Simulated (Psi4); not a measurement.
**C3H6O (oxetane) at DSD-PBEP86/6-31G(d) (density fitting for correlation, spherical functions)**

Aim: the vertical ionisation energy of C3H6O (oxetane) at DSD-PBEP86/6-31G* (density fitting for correlation, spherical functions), from 2 runs. 

Program for the calculation: Psi4 1.11.

### Step 1. The molecule

The species is C3H6O (10 atoms), meant as a singlet with charge 0. SMILES: `C1COC1`. The shape is that of a PBE0-D4/def2-TZVP optimisation.

Bond lengths: C1–C2 1.532 Å, C2–O3 1.434 Å, C1–C4 1.532 Å, O3–C4 1.434 Å, C1–H5 1.089 Å, C1–H6 1.089 Å, C2–H7 1.095 Å, C2–H8 1.095 Å, C4–H9 1.095 Å, C4–H10 1.095 Å. Some angles: C1–C2–O3 91.9°, C2–C1–C4 84.4°, C2–O3–C4 91.7°, C1–C4–O3 91.9°, C1–C2–H7 115.7°, C1–C2–H8 115.8°, O3–C2–H7 111.7°, O3–C2–H8 111.8°, C2–C1–H5 115.3°, C2–C1–H6 115.5°.

### Step 2. A single-point energy at DSD-PBEP86/6-31G(d) (density fitting for correlation, spherical functions)

Input file calc.py:

```python
import psi4

psi4.set_memory(2200000000)
psi4.set_num_threads(1)
psi4.set_output_file('output.dat', False)

mol = psi4.geometry("""
0 1
C
C 1 1.531559
O 2 1.433955 1 91.92341
C 3 1.433956 2 91.71893 1 0.66949
H 1 1.08905 2 115.25435 3 114.70598
H 1 1.089007 5 109.31838 4 132.01987
H 2 1.094993 3 111.74594 4 -118.01098
H 2 1.094769 7 108.96611 3 124.01948
H 4 1.094982 3 111.7463 2 118.00979
H 4 1.094773 9 108.96805 3 -124.02123
symmetry c1
""")

psi4.set_options({
    'basis': '6-31G*',
    'puream': True,
    'e_convergence': 1e-09,
    'd_convergence': 1e-08,
    'scf_type': 'pk',
    'dft_radial_points': 99,
    'dft_spherical_points': 590,
    'num_frozen_docc': 4,
})

e, wfn = psi4.energy("dsd-pbep86", return_wfn=True)
print(f'dsd-pbep86 energy: {e:.10f} Eh')
```

Command:

```
$ python calc.py
```

output.dat:

```text
[...]
  Running in c1 symmetry.
[...]
  Nuclear repulsion =  128.774418385343807
[...]
  Multiplicity = 1
[...]
  Nalpha       = 16
  Nbeta        = 16
[...]
    Number of basis functions: 68
[...]
   @RKS iter   1:  -192.29987510814996   -4.07523e-01   5.62786e-03 ADIIS/DIIS
[...]
   @RKS iter  10:  -192.37789100806265   -1.56888e-11   8.34667e-09 DIIS
[...]
    Orbital Energies [Eh]
    ---------------------
    Doubly Occupied:
       1A    -20.050612     2A    -10.902819     3A    -10.902818
       4A    -10.858321     5A     -1.265913     6A     -0.925202
       7A     -0.853734     8A     -0.700938     9A     -0.626161
      10A     -0.610430    11A     -0.543732    12A     -0.509289
      13A     -0.483687    14A     -0.423800    15A     -0.408652
      16A     -0.351529
[...]
  @RKS Final Energy:  -192.37789100806265
   => Energetics <=
    Nuclear Repulsion Energy =            128.7744183853438074
    One-Electron Energy =                -515.9324689718441732
    Two-Electron Energy =                 202.5214670435599942
    DFT Exchange-Correlation Energy =      -7.7413074651222518
    Empirical Dispersion Energy =           0.0000000000000000
    VV10 Nonlocal Energy =                  0.0000000000000000
    Total Energy =                       -192.3778910080626474
[...]
 Multipole Moments:
 ------------------------------------------------------------------------------------
     Multipole            Electronic (a.u.)      Nuclear  (a.u.)        Total (a.u.)
 ------------------------------------------------------------------------------------
 L = 1.  Multiply by 2.5417464519 to convert [e a0] to [Debye]
 Dipole X            :         -0.0143380            0.0186752            0.0043372
 Dipole Y            :         -1.4110256            1.9864777            0.5754520
 Dipole Z            :          1.5551188           -2.1893714           -0.6342525
 Magnitude           :                                                    0.8564112
[...]
```

On the terminal:

```text
dsd-pbep86 energy: -192.6721503728 Eh
```

It took 11 s on 1 thread of Intel Xeon 6975P-C (Granite Rapids), shared host; peak memory 1.3 GiB.

### Step 3. The doublet cation at the same level

Input file input.inp:

```
memory 2.2 GB

molecule molecule1 {
  1 2
  C     -0.599130     0.517750    -0.075190
  C     -0.419380    -0.997090     0.061270
  O      1.008280    -0.871970     0.109830
  C      0.930030     0.555770     0.001820
  H     -1.025190     0.851830    -1.020120
  H     -1.121860     1.003500     0.747450
  H     -0.819130    -1.441330     0.978800
  H     -0.745780    -1.595590    -0.795340
  H      1.348230     1.052830     0.883310
  H      1.443940     0.924300    -0.891830
  symmetry c1
  no_reorient
  no_com
}

set {
  reference uks
  puream true
  e_convergence 1e-09
  d_convergence 1e-08
  scf_type pk
  dft_radial_points 99
  dft_spherical_points 590
  num_frozen_docc 4
  maxiter 100
}

energy("dsd-pbep86/6-31G*")
```

Command:

```
$ psi4 -i input.inp -o input.out -n 1
```

input.out:

```text
[...]
  Running in c1 symmetry.
[...]
  Nuclear repulsion =  128.774432063293631
[...]
  Multiplicity = 2
[...]
  Nalpha       = 16
  Nbeta        = 15
[...]
    Number of basis functions: 68
[...]
   @UKS iter   1:  -191.96954021558810   -7.71866e-02   3.99220e-03 ADIIS/DIIS
[...]
   @UKS iter  17:  -192.04540703912645   -1.56319e-12   4.74468e-09 DIIS
[...]
   @S^2 Observed:                7.600444600E-01
[...]
    Orbital Energies [Eh]
    ---------------------
    Alpha Occupied:
       1A    -20.494876     2A    -11.167282     3A    -11.167281
       4A    -11.083922     5A     -1.669044     6A     -1.198504
       7A     -1.145287     8A     -0.972118     9A     -0.954928
      10A     -0.917896    11A     -0.875742    12A     -0.783686
      13A     -0.774796    14A     -0.713407    15A     -0.676546
      16A     -0.666435
    Alpha Virtual:
      17A     -0.067493    18A     -0.021624    19A     -0.009087
      20A     -0.002812    21A      0.047207    22A      0.067975
      23A      0.071189    24A      0.099379    25A      0.143171
[...]
  @UKS Final Energy:  -192.04540703912645
   => Energetics <=
    Nuclear Repulsion Energy =            128.7744320632936308
    One-Electron Energy =                -506.7849162111095325
    Two-Electron Energy =                 193.5962791795028011
    DFT Exchange-Correlation Energy =      -7.6312020708133659
    Empirical Dispersion Energy =           0.0000000000000000
    VV10 Nonlocal Energy =                  0.0000000000000000
    Total Energy =                       -192.0454070391264452
[...]
 Multipole Moments:
 ------------------------------------------------------------------------------------
     Multipole            Electronic (a.u.)      Nuclear  (a.u.)        Total (a.u.)
 ------------------------------------------------------------------------------------
 L = 1.  Multiply by 2.5417464519 to convert [e a0] to [Debye]
 Dipole X            :        -12.2864500           12.5016155            0.2151654
 Dipole Y            :         10.6265785          -10.8123326           -0.1857541
 Dipole Z            :         -1.3064723            1.3385119            0.0320396
 Magnitude           :                                                    0.2860547
[...]
```

It took 22 s on 1 thread of Intel Xeon 6975P-C (Granite Rapids), shared host; peak memory 1.3 GiB.

### Step 4. Results

Level: DSD-PBEP86/6-31G* (density fitting for correlation, spherical functions), 4 core orbitals frozen.

| quantity | value |
| --- | --- |
| singlet C3H6O: total energy | -192.67215 Eh |
| singlet C3H6O: HOMO energy (SCF part's orbitals) | -9.57 eV |
| singlet C3H6O: LUMO energy (SCF part's orbitals) | 4.96 eV |
| singlet C3H6O: HOMO–LUMO gap (SCF part's orbitals) | 14.52 eV |
| doublet cation: total energy | -192.32023 Eh |
| doublet cation: HOMO energy (SCF part's orbitals) (highest over α and β) | -18.13 eV |
| doublet cation: LUMO energy (SCF part's orbitals) (lowest over α and β) | -8.41 eV |
| doublet cation: ⟨S²⟩ | 0.760 |
| vertical ionisation energy (to the doublet cation) | 9.576 eV |

Removing an electron at fixed nuclei costs 9.58 eV (924 kJ/mol). The negative HOMO energy of the first species, 9.57 eV, lies 0.01 eV below that difference.
